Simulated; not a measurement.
Solid ammonia was calculated with PBE-D4 (PAW).

Numerical settings: plane-wave cutoff 520 eV, 8×8×8 k mesh, Fermi–Dirac smearing 0.01 eV, scalar-relativistic PAW data made under PBE.

Shape and atoms are relaxed at each volume.

The direct gap at Γ against volume; x = 100 ln(V/7.923 Å³). One gap is withheld.

```csv
V (Å³/atom),x,gap (eV)
7.606,-4.08,4.544
7.764,-2.03,4.498
7.923,0.00,4.454
8.081,1.97,4.411
8.240,3.92,?
```

Question: Fit a straight line to the rows shown, give the volume deformation potential and predict the withheld gap.

Answer: Means of the 4 rows: x̄ = -1.035, ȳ = 4.4767 eV. Σ(x − x̄)(y − ȳ) = -0.4470 and Σ(x − x̄)² = 20.363, so the slope is -0.0220 eV per unit of x, and dE_g/d ln V = -2.2 eV. At x = 3.92: 4.4767 + (-0.0220) × (3.92 − (-1.035)) = 4.368 eV. The run gives 4.374 eV, 0.006 eV above the line.

Note: the bulk modulus comes from volumes at which shape and atoms were relaxed.

The program is a quantum-chemistry and plane-wave code.
